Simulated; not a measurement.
Born–Oppenheimer molecular dynamics of C$_{4}$H$_{5}$ClO (11 atoms, charge 0, multiplicity 1). It starts from a relaxed structure.

Computed with RKS r2SCAN/STO-3G.

```yaml
ensemble: NVE (velocity Verlet)
time_step: 0.5 fs
steps_asked: 400
starting_velocities_drawn_for: 1000 K
seed: 687604
```

Frames 5 fs apart, positions in Å, forces in eV/Å.

Velocities at 15 fs (Å/ps):

```
C 10.12 8.04 4.19
C -4.79 -4.60 0.40
C -0.39 -0.73 10.15
O -1.23 6.84 -2.33
C 3.62 -5.00 -3.66
Cl -1.91 0.20 -1.50
H -4.04 -34.23 -30.52
H 5.93 -14.19 -23.27
H -18.33 -15.25 20.59
H -6.16 4.39 14.39
H 7.17 -29.03 -23.50
```

```xyz
11
Properties=species:S:1:pos:R:3:forces:R:3 time_fs=15 energy_less_start_eV=0.581 T=505
C 0.478 -1.301 0.435 -1.49 -3.47 -1.83
C -0.151 -0.114 -0.323 0.78 0.11 1.03
C -1.164 -0.141 -1.203 0.81 -0.45 -0.49
O -1.807 -0.150 -2.240 -0.62 0.03 0.09
C 0.311 1.264 0.173 -0.61 -0.99 -1.23
Cl -0.574 1.809 1.686 -0.63 0.44 0.90
H 0.265 -2.369 -0.017 0.21 2.52 0.04
H 0.007 -1.466 1.419 0.85 0.87 0.60
H 1.577 -1.226 0.370 -0.14 0.35 0.90
H 1.361 1.193 0.520 0.05 0.37 -0.69
H 0.058 1.988 -0.640 0.79 0.23 0.68
11
Properties=species:S:1:pos:R:3:forces:R:3 time_fs=20 energy_less_start_eV=0.407 T=651
C 0.502 -1.302 0.429 -0.21 -0.03 0.90
C -0.159 -0.135 -0.305 1.81 0.49 1.45
C -1.169 -0.149 -1.174 -0.77 -0.45 -3.01
O -1.813 -0.116 -2.242 0.57 -0.06 2.18
C 0.321 1.230 0.146 -0.44 -0.33 0.02
Cl -0.585 1.811 1.680 -0.26 0.35 0.04
H 0.296 -2.197 -0.107 -0.21 -1.54 -0.83
H 0.079 -1.456 1.444 0.11 0.32 -0.13
H 1.613 -1.235 0.543 -0.75 0.55 -0.34
H 1.361 1.237 0.509 0.20 -0.27 -0.47
H 0.166 1.918 -0.691 -0.03 0.97 0.19
11
Properties=species:S:1:pos:R:3:forces:R:3 time_fs=25 energy_less_start_eV=0.708 T=397
C 0.513 -1.316 0.433 -1.11 -1.98 -1.62
C -0.139 -0.147 -0.265 -1.17 0.50 -1.97
C -1.180 -0.167 -1.190 2.91 -0.30 1.94
O -1.814 -0.082 -2.218 -0.99 -0.03 -0.62
C 0.324 1.194 0.115 0.62 2.19 0.17
Cl -0.598 1.816 1.675 0.26 0.18 -0.25
H 0.317 -2.212 -0.315 0.80 1.34 2.70
H 0.155 -1.398 1.470 -0.94 -0.89 -0.08
H 1.572 -1.132 0.635 0.60 0.10 -1.02
H 1.395 1.223 0.400 -0.15 -0.56 0.35
H 0.269 2.011 -0.655 -0.83 -0.53 0.40
11
Properties=species:S:1:pos:R:3:forces:R:3 time_fs=30 energy_less_start_eV=0.435 T=629
C 0.512 -1.344 0.426 0.82 3.05 2.04
C -0.137 -0.150 -0.258 -1.40 -0.55 -1.85
C -1.144 -0.190 -1.183 0.69 0.27 -0.45
O -1.825 -0.050 -2.196 0.14 -0.37 0.94
C 0.336 1.193 0.092 0.21 0.66 1.80
Cl -0.609 1.822 1.669 0.59 -0.04 -0.25
H 0.443 -2.201 -0.158 -0.16 -2.45 -1.44
H 0.073 -1.507 1.444 0.42 -0.06 -0.57
H 1.588 -1.011 0.524 -0.93 -0.91 0.21
H 1.406 1.103 0.358 -0.05 0.36 0.39
H 0.202 2.046 -0.572 -0.33 0.04 -0.81
11
Properties=species:S:1:pos:R:3:forces:R:3 time_fs=35 energy_less_start_eV=0.786 T=331
C 0.514 -1.346 0.432 -0.58 -3.48 -2.21
C -0.157 -0.163 -0.282 1.65 -0.62 1.32
C -1.096 -0.207 -1.186 -2.61 0.65 -3.49
O -1.836 -0.022 -2.163 0.70 -0.64 1.44
C 0.350 1.210 0.099 -1.48 -0.06 0.76
Cl -0.617 1.828 1.661 0.65 -0.16 -0.29
H 0.574 -2.429 -0.095 -0.64 3.20 0.37
H 0.035 -1.632 1.371 0.26 0.73 0.86
H 1.543 -1.042 0.468 1.17 0.09 1.17
H 1.405 1.059 0.400 0.02 0.92 -0.07
H 0.076 2.031 -0.613 0.85 -0.62 0.14
11
Properties=species:S:1:pos:R:3:forces:R:3 time_fs=40 energy_less_start_eV=0.476 T=595
C 0.514 -1.382 0.416 1.35 3.30 3.06
C -0.151 -0.187 -0.288 1.54 0.07 0.86
C -1.082 -0.214 -1.239 2.76 -0.22 3.01
O -1.843 -0.003 -2.116 -3.14 0.36 -3.44
C 0.338 1.222 0.124 -1.14 -1.43 0.36
Cl -0.620 1.832 1.651 0.34 0.03 -0.26
H 0.568 -2.268 -0.102 -0.31 -2.89 -2.23
H 0.070 -1.603 1.422 0.00 0.26 -0.65
H 1.601 -1.101 0.641 -1.46 -0.21 -0.36
H 1.403 1.206 0.433 -0.15 0.10 -0.18
H 0.106 1.933 -0.672 0.21 0.64 -0.18
11
Properties=species:S:1:pos:R:3:forces:R:3 time_fs=45 energy_less_start_eV=0.676 T=425
C 0.531 -1.395 0.429 -1.46 -2.22 -2.60
C -0.113 -0.209 -0.275 0.94 1.11 0.31
C -1.033 -0.222 -1.254 -0.39 0.55 -0.11
O -1.884 0.018 -2.106 0.48 -0.52 0.33
C 0.305 1.213 0.151 0.33 0.36 -1.40
Cl -0.622 1.837 1.639 -0.25 0.20 0.09
H 0.477 -2.320 -0.353 0.33 2.20 2.95
H 0.065 -1.544 1.404 -1.10 -0.94 0.15
H 1.521 -1.171 0.759 1.86 0.34 -0.63
H 1.369 1.370 0.433 -0.07 -0.95 0.15
H 0.186 1.919 -0.716 -0.66 -0.13 0.75
11
Properties=species:S:1:pos:R:3:forces:R:3 time_fs=50 energy_less_start_eV=0.675 T=427
C 0.533 -1.422 0.426 0.62 3.69 3.92
C -0.060 -0.210 -0.259 -0.94 0.92 -1.38
C -0.987 -0.220 -1.265 -2.61 1.04 -1.61
O -1.921 0.033 -2.095 3.42 -1.20 2.70
C 0.277 1.206 0.158 1.14 -0.11 -0.23
Cl -0.624 1.844 1.628 -0.71 0.24 0.72
H 0.444 -2.192 -0.216 0.02 -4.05 -2.89
H -0.101 -1.651 1.334 1.02 0.11 -0.53
H 1.624 -1.218 0.713 -1.69 -0.49 -0.33
H 1.329 1.340 0.460 0.26 -0.53 0.02
H 0.129 1.923 -0.651 -0.53 0.38 -0.40
11
Properties=species:S:1:pos:R:3:forces:R:3 time_fs=55 energy_less_start_eV=0.847 T=280
C 0.531 -1.427 0.445 -2.12 -3.58 -4.37
C -0.025 -0.196 -0.270 -2.60 -0.57 -2.58
C -0.983 -0.199 -1.298 1.42 -0.04 2.63
O -1.915 0.032 -2.050 0.29 -0.30 -0.34
C 0.270 1.200 0.155 0.98 0.33 -0.55
Cl -0.632 1.852 1.622 -0.78 0.15 1.26
H 0.464 -2.419 -0.274 0.28 3.13 1.59
H -0.121 -1.760 1.243 0.12 0.34 1.40
H 1.567 -1.324 0.640 1.60 0.34 1.15
H 1.332 1.201 0.485 -0.08 0.72 -0.38
H -0.019 1.961 -0.616 0.89 -0.52 0.20
11
Properties=species:S:1:pos:R:3:forces:R:3 time_fs=60 energy_less_start_eV=0.676 T=426
C 0.507 -1.472 0.415 1.30 4.12 3.72
C -0.034 -0.192 -0.324 0.40 -1.35 1.22
C -0.958 -0.178 -1.288 0.18 -0.46 1.17
O -1.902 0.025 -2.009 -0.96 0.01 -1.46
C 0.283 1.197 0.145 0.42 -0.38 0.33
Cl -0.644 1.860 1.624 -0.30 -0.22 0.68
H 0.520 -2.268 -0.198 -0.38 -3.97 -3.27
H -0.057 -1.762 1.356 0.24 0.67 -1.09
H 1.606 -1.374 0.749 -1.73 0.50 -0.58
H 1.341 1.203 0.439 0.31 0.62 0.01
H -0.006 1.942 -0.591 0.51 0.46 -0.74
11
Properties=species:S:1:pos:R:3:forces:R:3 time_fs=65 energy_less_start_eV=0.853 T=275
C 0.496 -1.488 0.402 -0.81 -1.25 -3.87
C -0.033 -0.211 -0.352 3.32 -0.35 4.15
C -0.938 -0.165 -1.262 -3.59 -0.24 -2.39
O -1.899 0.017 -1.986 0.11 -0.14 -0.64
C 0.306 1.192 0.136 0.92 1.22 -0.63
Cl -0.659 1.868 1.630 0.25 -0.48 -0.35
H 0.505 -2.417 -0.392 -0.14 2.56 2.89
H -0.014 -1.659 1.339 -1.56 -0.65 0.29
H 1.470 -1.304 0.782 2.17 0.38 -0.29
H 1.385 1.331 0.392 -0.40 -0.49 0.36
H 0.130 1.960 -0.668 -0.27 -0.56 0.49
11
Properties=species:S:1:pos:R:3:forces:R:3 time_fs=70 energy_less_start_eV=0.758 T=357
C 0.483 -1.500 0.358 0.96 5.39 5.05
C 0.017 -0.234 -0.317 -1.37 2.12 -1.58
C -0.966 -0.159 -1.262 2.63 -0.93 2.99
O -1.902 0.009 -1.977 -2.22 0.35 -2.28
C 0.345 1.204 0.120 0.20 -0.79 0.63
Cl -0.672 1.872 1.634 0.46 -0.40 -0.86
H 0.456 -2.310 -0.227 0.08 -4.20 -3.19
H -0.193 -1.655 1.261 1.13 -0.16 -0.74
H 1.541 -1.206 0.697 -1.49 -1.32 -0.18
H 1.385 1.368 0.431 0.34 -0.49 0.46
H 0.204 1.911 -0.699 -0.71 0.43 -0.30
```

Of the whole run (200 fs, mean temperature of the second half 487 K): The conserved energy stayed within 0.95 meV per atom of its start (net change 0.64 meV per atom), so the integration is sound. Over the second half the temperature averaged 0.49 of the 1000 K drawn at the start: a run that starts near a minimum puts about half its kinetic energy into the potential. A run of 0.2 ps of so small a system gives no equilibrium averages. Limits of this set-up: minimal basis.

The run took 19 min on 1 thread of Arm Neoverse V1, on a shared host, peak memory 0.092 GiB.
